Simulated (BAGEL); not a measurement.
# HF/3-21G (density fitting with cc-pvqz-jkfit) run of Si3H8 (trisilane)

Aim: the vertical singlet–triplet gap of Si3H8 (trisilane) at HF/3-21G (density fitting with cc-pvqz-jkfit), from 2 runs. 

The results are computed with BAGEL 1.2.2.

1 further run of the same task is left out (set aside as unsound or not needed).

## 1. The system as given

Si3H8: 11 atoms, total charge 0, spin state singlet. SMILES: `[SiH3][SiH2][SiH3]`. The shape is that of a PBE0-D4/def2-TZVP optimisation.

Bond lengths: Si1–Si2 2.338 Å, Si2–Si3 2.338 Å, Si1–H4 1.488 Å, Si1–H5 1.488 Å, Si1–H6 1.488 Å, Si2–H7 1.490 Å, Si2–H8 1.490 Å, Si3–H9 1.488 Å, Si3–H10 1.488 Å, Si3–H11 1.488 Å. Some angles: Si1–Si2–Si3 110.4°, Si1–Si2–H7 109.6°, Si1–Si2–H8 109.6°, Si3–Si2–H7 109.6°, Si3–Si2–H8 109.6°, Si2–Si1–H4 111.2°, Si2–Si1–H5 109.8°, Si2–Si1–H6 109.8°, Si2–Si3–H9 109.8°, Si2–Si3–H10 109.8°.

## 2. The energy at HF/3-21G (density fitting with cc-pvqz-jkfit)

hf.json

```json
{ "bagel": [

{
  "title": "molecule",
  "basis": "3-21g",
  "df_basis": "cc-pvqz-jkfit",
  "angstrom": "true",
  "geometry": [
    { "atom": "Si", "xyz": [      -1.292570,       1.366730,      -0.525270 ] },
    { "atom": "Si", "xyz": [      -0.462570,      -0.807300,      -0.296320 ] },
    { "atom": "Si", "xyz": [       1.631930,      -0.774400,       0.742750 ] },
    { "atom": "H", "xyz": [      -2.625850,       1.367720,      -1.185120 ] },
    { "atom": "H", "xyz": [      -0.354030,       2.180440,      -1.344070 ] },
    { "atom": "H", "xyz": [      -1.422540,       2.000090,       0.814640 ] },
    { "atom": "H", "xyz": [      -0.343400,      -1.440160,      -1.640160 ] },
    { "atom": "H", "xyz": [      -1.410380,      -1.620800,       0.516390 ] },
    { "atom": "H", "xyz": [       1.515950,      -0.154940,       2.090430 ] },
    { "atom": "H", "xyz": [       2.583820,       0.031780,      -0.068050 ] },
    { "atom": "H", "xyz": [       2.179610,      -2.149160,       0.894770 ] }
  ]
},

{
  "title": "hf"
},

{
  "title": "print",
  "file": "orbitals.molden",
  "orbitals": "true"
}

]}
```

Command:

```sh
BAGEL_NUM_THREADS=1 BAGEL hf.json > hf.out
```

Log:

```text
* using 1 threads per process

  ===============================================================
  ===============================================================

  *** Geometry ***

  { "atom" : "Si", "xyz" : [     -2.442603,      2.582745,     -0.992616 ] },
  { "atom" : "Si", "xyz" : [     -0.874131,     -1.525576,     -0.559964 ] },
  { "atom" : "Si", "xyz" : [      3.083901,     -1.463404,      1.403594 ] },
  { "atom" : "H", "xyz" : [     -4.962137,      2.584616,     -2.239552 ] },
  { "atom" : "H", "xyz" : [     -0.669020,      4.120434,     -2.539924 ] },
  { "atom" : "H", "xyz" : [     -2.688211,      3.779622,      1.539446 ] },
  { "atom" : "H", "xyz" : [     -0.648932,     -2.721508,     -3.099453 ] },
  { "atom" : "H", "xyz" : [     -2.665232,     -3.062868,      0.975836 ] },
  { "atom" : "H", "xyz" : [      2.864730,     -0.292794,      3.950340 ] },
  { "atom" : "H", "xyz" : [      4.882712,      0.060055,     -0.128596 ] },
  { "atom" : "H", "xyz" : [      4.118866,     -4.061324,      1.690870 ] },

  Number of auxiliary basis functions:      852

  Since a DF basis is specified, we compute 2- and 3-index integrals:
    o Being stored without compression. Storage requirement is 0.021 GB

  Number of basis functions:       55
  Number of electrons      :       50

    * METHOD: MOLECULE                             0.69

  *** RHF ***

  === Nuclear Repulsion ===
   193.1178371177

      * DIIS with orbital gradients will be used.

  === RHF iteration (3-21g) ===
      0       -866.76464325          0.00731369           0.12
      1       -866.79695036          0.00190902           0.12
      2       -866.79888378          0.00028391           0.11
      3       -866.79894914          0.00003338           0.12
      4       -866.79895053          0.00000490           0.11
      5       -866.79895056          0.00000134           0.12
      6       -866.79895056          0.00000032           0.11
      7       -866.79895056          0.00000003           0.11
      8       -866.79895056          0.00000001           0.11
    * SCF iteration converged.

    * Permanent dipole moment:
           (    0.009762,     0.016995,     0.006188) a.u.

    * METHOD: HF                                   1.23

    * METHOD: PRINT                                0.01

  ===============================================================
```

Wall time 2.1 s (1 thread of Arm Neoverse V2, shared host); peak memory 0.13 GiB.

## 3. The triplet

hf.json

```json
{ "bagel" : [

{
  "title" : "molecule",
  "basis" : "3-21g",
  "df_basis" : "cc-pvqz-jkfit",
  "angstrom" : true,
  "geometry" : [
    { "atom" : "Si", "xyz" : [      -1.292570,       1.366730,      -0.525270 ] },
    { "atom" : "Si", "xyz" : [      -0.462570,      -0.807300,      -0.296320 ] },
    { "atom" : "Si", "xyz" : [       1.631930,      -0.774400,       0.742750 ] },
    { "atom" : "H", "xyz" : [      -2.625850,       1.367720,      -1.185120 ] },
    { "atom" : "H", "xyz" : [      -0.354030,       2.180440,      -1.344070 ] },
    { "atom" : "H", "xyz" : [      -1.422540,       2.000090,       0.814640 ] },
    { "atom" : "H", "xyz" : [      -0.343400,      -1.440160,      -1.640160 ] },
    { "atom" : "H", "xyz" : [      -1.410380,      -1.620800,       0.516390 ] },
    { "atom" : "H", "xyz" : [       1.515950,      -0.154940,       2.090430 ] },
    { "atom" : "H", "xyz" : [       2.583820,       0.031780,      -0.068050 ] },
    { "atom" : "H", "xyz" : [       2.179610,      -2.149160,       0.894770 ] }
  ]
},

{
  "title" : "uhf",
  "nopen" : 2
},

{
  "title" : "print",
  "file" : "orbitals.molden",
  "orbitals" : true
}

]}
```

Command:

```sh
BAGEL_NUM_THREADS=1 BAGEL hf.json > hf.out
```

Log:

```text
* using 1 threads per process

  ===============================================================
  ===============================================================

  *** Geometry ***

  { "atom" : "Si", "xyz" : [     -2.442603,      2.582745,     -0.992616 ] },
  { "atom" : "Si", "xyz" : [     -0.874131,     -1.525576,     -0.559964 ] },
  { "atom" : "Si", "xyz" : [      3.083901,     -1.463404,      1.403594 ] },
  { "atom" : "H", "xyz" : [     -4.962137,      2.584616,     -2.239552 ] },
  { "atom" : "H", "xyz" : [     -0.669020,      4.120434,     -2.539924 ] },
  { "atom" : "H", "xyz" : [     -2.688211,      3.779622,      1.539446 ] },
  { "atom" : "H", "xyz" : [     -0.648932,     -2.721508,     -3.099453 ] },
  { "atom" : "H", "xyz" : [     -2.665232,     -3.062868,      0.975836 ] },
  { "atom" : "H", "xyz" : [      2.864730,     -0.292794,      3.950340 ] },
  { "atom" : "H", "xyz" : [      4.882712,      0.060055,     -0.128596 ] },
  { "atom" : "H", "xyz" : [      4.118866,     -4.061324,      1.690870 ] },

  Number of auxiliary basis functions:      852

  Since a DF basis is specified, we compute 2- and 3-index integrals:
    o Being stored without compression. Storage requirement is 0.021 GB

  Number of basis functions:       55
  Number of electrons      :       50

    * METHOD: MOLECULE                             0.70

  *** Open-shell HF ***

  === Nuclear Repulsion ===
   193.1178371177

      * DIIS with orbital gradients will be used.

  === UHF iteration (3-21g) ===
      0       -866.49113565          0.01511710           0.24
      1       -866.53494059          0.00484308           0.23
      2       -866.53898391          0.00119939           0.23
      3       -866.53968667          0.00054247           0.23
      4       -866.53987128          0.00016117           0.23
      5       -866.53993077          0.00003651           0.23
      6       -866.53994070          0.00001388           0.23
      7       -866.53994308          0.00000787           0.23
      8       -866.53994392          0.00000411           0.23
      9       -866.53994408          0.00000198           0.23
     10       -866.53994412          0.00000109           0.23
     11       -866.53994414          0.00000042           0.23
     12       -866.53994415          0.00000023           0.23
     13       -866.53994415          0.00000021           0.23
     14       -866.53994415          0.00000022           0.23
     15       -866.53994415          0.00000021           0.23
     16       -866.53994415          0.00000019           0.23
     17       -866.53994414          0.00000015           0.23
     18       -866.53994414          0.00000009           0.23
     19       -866.53994414          0.00000006           0.23
     20       -866.53994414          0.00000004           0.23
     21       -866.53994414          0.00000002           0.23
     22       -866.53994414          0.00000001           0.22
    * SCF iteration converged.

    * S^2 (UHF) is 2.0142

    * Permanent dipole moment:
           (   -0.011950,    -0.020784,    -0.007604) a.u.

    * METHOD: UHF                                  5.52

    * METHOD: PRINT                                0.01

  ===============================================================
```

Wall time 6.6 s (1 thread of Arm Neoverse V2, shared host); peak memory 0.13 GiB.

## 4. Outcome

Level: HF/3-21G (density fitting with cc-pvqz-jkfit).

| quantity | value |
| --- | --- |
| singlet: total energy | -866.79895 Eh |
| singlet: dipole moment | 0.05 D |
| singlet: HOMO energy | -10.53 eV |
| singlet: LUMO energy | 3.30 eV |
| singlet: HOMO–LUMO gap | 13.82 eV |
| triplet: total energy | -866.53994 Eh |
| triplet: dipole moment | 0.06 D |
| triplet: ⟨S²⟩ | 2.014 |
| vertical energy of the triplet above the singlet | 7.048 eV |

At this shape the triplet lies 7.05 eV (163 kcal/mol) above the singlet.
